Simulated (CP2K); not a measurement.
# C2H4FNO2 (SMILES O/C=N/C(O)F), step by step

Aim: a geometry optimisation (MNDO), then vibrational wavenumbers, then a saddle-point search of C2H4FNO2. 

The calculation is run with CP2K 2026.2.

4 further runs of the same task are left out: 2 that didn't finish, 2 set aside as unsound or not needed.

## (1) The structure to begin with

C2H4FNO2: 10 atoms, total charge 0, spin state singlet. SMILES: `O/C=N/C(O)F`. All atoms were displaced at random from a relaxed shape. The run starts from this shape.

Bond lengths: O1–C2 1.277 Å, C2–N3 1.268 Å, N3–C4 1.391 Å, C4–O5 1.338 Å, C4–F6 1.489 Å, O1–H7 0.925 Å, C2–H8 1.078 Å, C4–H9 1.108 Å, O5–H10 1.012 Å. Some angles: O1–C2–N3 123.0°, C2–N3–C4 127.3°, N3–C4–O5 112.9°, N3–C4–F6 108.8°, O5–C4–F6 104.3°, O1–C2–H8 113.4°, N3–C2–H8 123.5°, C2–O1–H7 113.4°, N3–C4–H9 111.6°, O5–C4–H9 111.4°.

## (2) A structure relaxation at MNDO (run 1)

Input file molecule.inp:

```
&GLOBAL
   PROJECT_NAME molecule
   RUN_TYPE GEO_OPT
   PRINT_LEVEL LOW
&END GLOBAL
&MOTION
   &GEO_OPT
      OPTIMIZER BFGS
      MAX_ITER 100
      MAX_FORCE 1.0E-04
      RMS_FORCE 6.7E-05
   &END GEO_OPT
   &PRINT
      &TRAJECTORY
         &EACH
            GEO_OPT 1
         &END EACH
      &END TRAJECTORY
      &FORCES ON
         &EACH
            GEO_OPT 1
         &END EACH
      &END FORCES
      &RESTART OFF
      &END RESTART
      &RESTART_HISTORY OFF
      &END RESTART_HISTORY
   &END PRINT
&END MOTION
&FORCE_EVAL
   METHOD Quickstep
   &DFT
      CHARGE 0
      MULTIPLICITY 1
      &QS
         METHOD MNDO
         EPS_DEFAULT 1.0E-10
         &SE
            &COULOMB
               CUTOFF [angstrom] 50
               RC_RANGE [angstrom] 0
            &END COULOMB
            &EXCHANGE
               CUTOFF [angstrom] 50
               RC_RANGE [angstrom] 0
            &END EXCHANGE
         &END SE
      &END QS
      &POISSON
         PERIODIC NONE
         POISSON_SOLVER ANALYTIC
      &END POISSON
      &SCF
         SCF_GUESS ATOMIC
         EPS_SCF 1.0E-07
         MAX_SCF 80
         ADDED_MOS 4
         &DIAGONALIZATION
            ALGORITHM STANDARD
         &END DIAGONALIZATION
         &MIXING
            METHOD DIRECT_P_MIXING
            ALPHA 0.4
         &END MIXING
      &END SCF
      &PRINT
         &MOMENTS
            PERIODIC F
            REFERENCE COM
            MAX_MOMENT 1
         &END MOMENTS
         &MULLIKEN OFF
         &END MULLIKEN
         &HIRSHFELD OFF
         &END HIRSHFELD
      &END PRINT
   &END DFT
   &SUBSYS
      &CELL
         ABC [angstrom] 14.7 16.4 14.4
         PERIODIC NONE
      &END CELL
      &COORD
         UNIT bohr
         O      0.9583463    -4.3847315    -0.5840709
         C      0.9060821    -2.1480177     0.3187836
         N     -0.7193469    -0.5139129    -0.3367775
         C     -1.0114551     1.9155039     0.6238950
         O     -1.1757460     3.6749825    -1.1851077
         F      1.3071368     2.6095209     2.0582047
         H     -0.3081860    -4.6933748    -1.7479400
         H      2.4565060    -1.7493894     1.5788737
         H     -2.6273675     2.0312307     1.9513350
         H      0.1717704     3.3817329    -2.5106410
      &END COORD
      &TOPOLOGY
         &CENTER_COORDINATES
         &END CENTER_COORDINATES
      &END TOPOLOGY
   &END SUBSYS
&END FORCE_EVAL
```

On the command line:

```bash
$ OMP_NUM_THREADS=1 cp2k.psmp -i molecule.inp > molecule.out 2>&1
```

What it wrote:

```text
CP2K| version string:                                       CP2K version 2026.2
[...]
 GLOBAL| Method name                                                        CP2K
[...]
 GLOBAL| Run type                                                        GEO_OPT
[...]
                             - Atoms:                                         10
[...]
                             - Spherical basis functions:                     28
[...]
 Number of electrons:                                                         36
[...]
     1 P_Mix/Diag. 0.40E+00    0.0     0.66238565       -51.3045784010 -5.13E+01
[...]
  *** SCF run converged in    21 steps ***
[...]
 ENERGY| Total FORCE_EVAL ( QS ) energy [hartree]            -60.395317598409264
[...]
 OPT| Step number                                                              0
[...]
 OPT| Total energy [hartree]                                      -60.3953175984
[...]
 OPT| Step number                                                             34
[...]
 OPT| Total energy [hartree]                                      -60.4344759538
[...]
 OPT| Step number                                                             35
[...]
 OPT| Total energy [hartree]                                      -60.4344762932
[...]
 ***                    GEOMETRY OPTIMIZATION COMPLETED                      ***
[...]
    10 DIIS/Diag.  0.30E-07    0.0     0.00000005       -60.4344762932 -2.13E-13
  *** SCF run converged in    10 steps ***
  Core-core repulsion energy [eV]:                           3220.30237332414163
  Core Hamiltonian energy [eV]:                             -2722.79443993233554
  Two-electron integral energy [eV]:                        -4284.02733195072778
  Electronic energy [eV]:                                   -4864.80810590770034
  Total energy [eV]:                                        -1644.50573258355780
  Atomic reference energy [eV]:                              1638.35645410749271
  Heat of formation [kcal/mol]:                              -141.80574166421053
[...]
 SE_DIPOLE| Moment [Debye]          0.12344607       2.04601173      -0.31610104
 SE_DIPOLE| Derivative [a.u.]       0.00000000       0.00000000       0.00000000
 ENERGY| Total FORCE_EVAL ( QS ) energy [hartree]            -60.434476293175791
[...]
```

Run time: 1.3 s. Hardware: 1 thread of Arm Neoverse V1, shared host.

Step by step:

| step | energy from the first frame kept (eV) | largest force (eV/Å) |
| --- | --- | --- |
| 1 | 0.0000 | 2.5719 |
| 3 | -0.1358 | 0.3101 |
| 5 | -0.1489 | 0.1677 |
| 7 | -0.1539 | 0.0519 |
| 9 | -0.1552 | 0.0354 |
| 11 | -0.1566 | 0.0931 |
| 13 | -0.1615 | 0.2796 |
| 15 | -0.1645 | 0.4343 |
| 17 | -0.1767 | 0.2981 |
| 19 | -0.1849 | 0.2792 |
| 21 | -0.1914 | 0.2667 |
| 23 | -0.1935 | 0.0853 |
| 25 | -0.1951 | 0.1263 |
| 27 | -0.1965 | 0.1482 |
| 29 | -0.1970 | 0.0885 |
| 31 | -0.1972 | 0.0218 |
| 33 | -0.1972 | 0.0130 |
| 35 | -0.1972 | 0.0069 |
| 36 | -0.1972 | 0.0069 |

After the run. Bond lengths: O1–C2 1.345 Å, C2–N3 1.299 Å, N3–C4 1.467 Å, C4–O5 1.391 Å, C4–F6 1.360 Å, O1–H7 0.951 Å, C2–H8 1.103 Å, C4–H9 1.135 Å, O5–H10 0.948 Å. Some angles: O1–C2–N3 118.2°, C2–N3–C4 123.7°, N3–C4–O5 108.8°, N3–C4–F6 110.1°, O5–C4–F6 108.2°, O1–C2–H8 112.4°, N3–C2–H8 129.5°, C2–O1–H7 115.5°, N3–C4–H9 112.5°, O5–C4–H9 107.3°.

## (3) The harmonic vibrations at MNDO (run 2)

Input file run.inp:

```
&FORCE_EVAL
  METHOD QS
  &DFT
    CHARGE 0
    MULTIPLICITY 1
    &QS
      METHOD MNDO
      EPS_DEFAULT 1.0E-10
      &SE
        &COULOMB
          CUTOFF [angstrom] 50
          RC_RANGE [angstrom] 0
        &END COULOMB
        &EXCHANGE
          CUTOFF [angstrom] 50
          RC_RANGE [angstrom] 0
        &END EXCHANGE
      &END SE
    &END QS
    &POISSON
      PERIODIC NONE
      POISSON_SOLVER ANALYTIC
    &END POISSON
    # self-consistent field
    &SCF
      SCF_GUESS ATOMIC
      EPS_SCF 1.0E-08
      MAX_SCF 80
      ADDED_MOS 4
      &DIAGONALIZATION
        ALGORITHM STANDARD
      &END DIAGONALIZATION
      &MIXING
        METHOD DIRECT_P_MIXING
        ALPHA 0.4
      &END MIXING
    &END SCF
    # extra output
    &PRINT
      &MOMENTS
        PERIODIC F
        REFERENCE COM
        MAX_MOMENT 1
      &END MOMENTS
      &MULLIKEN OFF
      &END MULLIKEN
      &HIRSHFELD OFF
      &END HIRSHFELD
    &END PRINT
  &END DFT
  &SUBSYS
    &CELL
      ABC [angstrom] 13.9 16.4 14.9
      PERIODIC NONE
    &END CELL
    &COORD
      UNIT bohr
      O     14.8897568    11.4576816    13.2173152
      C     14.6908840    13.6511718    14.4856200
      N     13.8285150    15.6097746    13.2838751
      C     13.4405391    18.0878575    14.4626239
      O     12.3241758    19.6959445    12.7089846
      F     15.6987656    19.1015123    15.1570303
      H     14.3869517    11.5139595    11.4931026
      H     15.3168746    13.4817805    16.4674835
      H     12.1332266    17.9920654    16.1606279
      H     12.9976327    19.5819185    11.0522881
    &END COORD
    &TOPOLOGY
      &CENTER_COORDINATES
      &END CENTER_COORDINATES
    &END TOPOLOGY
  &END SUBSYS
&END FORCE_EVAL
&VIBRATIONAL_ANALYSIS
  DX 0.02
  INTENSITIES T
  NPROC_REP 1
  &PRINT
    &PROGRAM_RUN_INFO ON
    &END PROGRAM_RUN_INFO
  &END PRINT
&END VIBRATIONAL_ANALYSIS
&GLOBAL
  PROJECT_NAME run
  RUN_TYPE VIBRATIONAL_ANALYSIS
  PRINT_LEVEL LOW
&END GLOBAL
```

On the command line:

```bash
$ OMP_NUM_THREADS=1 cp2k.psmp -i run.inp -o run.out
```

What it wrote:

```text
CP2K| version string:                                       CP2K version 2026.2
[...]
 GLOBAL| Method name                                                        CP2K
[...]
 GLOBAL| Run type                                           VIBRATIONAL_ANALYSIS
[...]
                             - Atoms:                                         10
[...]
                             - Spherical basis functions:                     28
[...]
  Dipole moment [Debye]
    X=   -0.00271780 Y=    0.00170804 Z=   -0.01432308     Total=     0.01467836
 VIB|
[...]
 VIB|Frequency (cm^-1)  6.3974175603E+01    1.7976707284E+02    2.2194420756E+02
 VIB|IR int (KM/Mole)   2.8297907674E+00    5.9181643650E-01    2.4665442327E+00
[...]
 VIB|Frequency (cm^-1)  1.6013796738E+03    1.9023005425E+03    3.1627271305E+03
 VIB|IR int (KM/Mole)   5.3939121709E+01    6.2862612872E+02    5.3189550919E+00
[...]
 VIB|Frequency (cm^-1)  3.3371828212E+03    3.9550399463E+03    3.9866934715E+03
 VIB|IR int (KM/Mole)   2.6391018981E+00    7.9380005824E+01    5.4398501331E+01
[...]
```

Run time: 2.4 s. Hardware: 1 thread of Arm Neoverse V1, shared host.

## (4) A transition-state search at MNDO (run 3)

Input file calc.inp:

```
&GLOBAL
 PROJECT calc
 RUN_TYPE GEO_OPT
 PRINT_LEVEL LOW
&END GLOBAL

&FORCE_EVAL
 METHOD QS
 &DFT
  &QS
   METHOD MNDO
   EPS_DEFAULT 1.0E-10
   &SE
    &COULOMB
     CUTOFF [angstrom] 50
     RC_RANGE [angstrom] 0
    &END COULOMB
    &EXCHANGE
     CUTOFF [angstrom] 50
     RC_RANGE [angstrom] 0
    &END EXCHANGE
   &END SE
  &END QS
  &POISSON
   PERIODIC NONE
   POISSON_SOLVER ANALYTIC
  &END POISSON
  &SCF
   SCF_GUESS ATOMIC
   EPS_SCF 1.0E-08
   MAX_SCF 80
   ADDED_MOS 4
   &DIAGONALIZATION
    ALGORITHM STANDARD
   &END DIAGONALIZATION
   &MIXING
    METHOD DIRECT_P_MIXING
    ALPHA 0.4
   &END MIXING
  &END SCF
  &PRINT
   &MOMENTS
    PERIODIC F
    REFERENCE COM
    MAX_MOMENT 1
   &END MOMENTS
   &MULLIKEN OFF
   &END MULLIKEN
   &HIRSHFELD OFF
   &END HIRSHFELD
  &END PRINT
 &END DFT
 &SUBSYS
  &CELL
   ABC 13.9 16.4 15
   PERIODIC NONE
  &END CELL
  &COORD
   UNIT bohr
   O     14.8934720    11.4358439    13.2033426
   C     14.3739901    13.5450164    14.5659976
   N     14.1176393    15.6660582    13.1941339
   C     13.5303011    18.0710730    14.4735333
   O     12.2002571    19.6250760    12.8069498
   F     15.7483804    19.2258846    15.0809480
   H     15.0783081    11.6707539    11.2842690
   H     14.2267464    13.1744014    16.7752122
   H     12.3104716    17.8563207    16.2330309
   H     12.8807361    19.6784022    11.1411166
  &END COORD
  &TOPOLOGY
   &CENTER_COORDINATES
   &END CENTER_COORDINATES
  &END TOPOLOGY
 &END SUBSYS
&END FORCE_EVAL

&MOTION
 &GEO_OPT
  TYPE TRANSITION_STATE
  OPTIMIZER CG
  MAX_ITER 60
  MAX_FORCE 6.0E-4
  RMS_FORCE 4.0E-4
  &CG
   &LINE_SEARCH
    TYPE 2PNT
    &2PNT
     MAX_ALLOWED_STEP 0.15
     LINMIN_GRAD_ONLY T
    &END 2PNT
   &END LINE_SEARCH
  &END CG
  &TRANSITION_STATE
   METHOD DIMER
   &DIMER
    DR [angstrom] 0.01
    INTERPOLATE_GRADIENT T
    ANGLE_TOLERANCE [deg] 5.0
    &ROT_OPT
     OPTIMIZER CG
     MAX_ITER 10
     &CG
      &LINE_SEARCH
       TYPE 2PNT
       &2PNT
        MAX_ALLOWED_STEP 0.15
       &END 2PNT
      &END LINE_SEARCH
     &END CG
    &END ROT_OPT
    &DIMER_VECTOR
       0.00246  -0.01444  -0.00924
      -0.20962  -0.07022   0.05317
       0.19125   0.03723  -0.05936
       0.05938  -0.01110   0.00722
      -0.08197  -0.04688   0.06480
       0.03282   0.08227  -0.05033
       0.45731   0.10372  -0.13814
      -0.72109  -0.20332   0.20355
       0.11724  -0.08979   0.04789
      -0.07732   0.06382   0.05876
    &END DIMER_VECTOR
   &END DIMER
  &END TRANSITION_STATE
 &END GEO_OPT
 &PRINT
  &TRAJECTORY
   &EACH
    GEO_OPT 1
   &END EACH
  &END TRAJECTORY
  &FORCES ON
   &EACH
    GEO_OPT 1
   &END EACH
  &END FORCES
  &RESTART OFF
  &END RESTART
  &RESTART_HISTORY OFF
  &END RESTART_HISTORY
 &END PRINT
&END MOTION
```

On the command line:

```bash
$ OMP_NUM_THREADS=1 cp2k.psmp -i calc.inp > calc.out 2>&1
```

What it wrote:

```text
CP2K| version string:                                       CP2K version 2026.2
 CP2K| Input file name                                                  calc.inp

[... 192 lines left out ...]
 SE_DIPOLE| Moment [Debye]          0.40122749       2.32094866      -0.50641398
[... 330 lines left out ...]
 OPT| Total energy [hartree]                                        0.0155460489
[... 290 lines left out ...]
 SE_DIPOLE| Dipole type                                             non-periodic
[... 287 lines left out ...]
  Total energy [eV]:                                        -1643.98574727879168
[... 307 lines left out ...]
  *** SCF run converged in    43 steps ***
[... 322 lines left out ...]
 SE_DIPOLE| Moment [Debye]          1.24857568       0.64886652      -0.87569475
[... 318 lines left out ...]
  Total energy [eV]:                                        -1641.06286059279091
[... 300 lines left out ...]
  Step     Update method      Time    Convergence         Total energy    Change
[... 279 lines left out ...]
 write_final_structure: Done!
[... 3 lines left out ...]
 -------------------------------------------------------------------------------
 -                                                                             -
 -                                T I M I N G                                  -
 -                                                                             -
 -------------------------------------------------------------------------------
 SUBROUTINE                       CALLS  ASD         SELF TIME        TOTAL TIME
                                MAXIMUM       AVERAGE  MAXIMUM  AVERAGE  MAXIMUM
 CP2K                                 1  1.0    0.002    0.002   14.164   14.164
 cp_geo_opt                           1  2.0    0.000    0.000   14.157   14.157
 geoopt_cg                           61  7.9    0.003    0.003   14.157   14.157
[... 6 lines of this table left out ...]
 scf_env_do_scf                     301 13.2    0.012    0.012   12.816   12.816
 scf_env_do_scf_inner_loop         8092 13.9    0.439    0.439   12.803   12.803
 qs_scf_new_mos                    8092 14.9    0.080    0.080    8.890    8.890
 cg_linmin                          121  7.5    0.000    0.000    8.447    8.447
 tslmin_2pnt                         60  6.0    0.001    0.001    5.781    5.781
 calculate_dm_sparse               8392 15.9    0.040    0.040    5.385    5.385
 -------------------------------------------------------------------------------

 -------------------------------------------------------------------------------
```

Run time: 14 s. Hardware: 1 thread of Arm Neoverse V1, shared host.

The iterations ended before the threshold was met.

## (5) Outcome

```
                                quantity                      value
    run 1, MNDO: total energy at the end               -60.43448 Eh
              run 1, MNDO: dipole moment                     2.07 D
          run 1, MNDO: heat of formation            -141.8 kcal/mol
 run 2, MNDO: lowest harmonic wavenumber                    64 cm⁻¹
run 2, MNDO: highest harmonic wavenumber                  3987 cm⁻¹
          run 2, MNDO: zero-point energy               202.3 kJ/mol
                             run 3, MNDO  no result (not converged)
```

The optimisation (run 1, MNDO) took 35 steps. All 24 modes (run 2, MNDO) are real, so the shape is a minimum at this level. 1 of the 3 runs did not end normally.
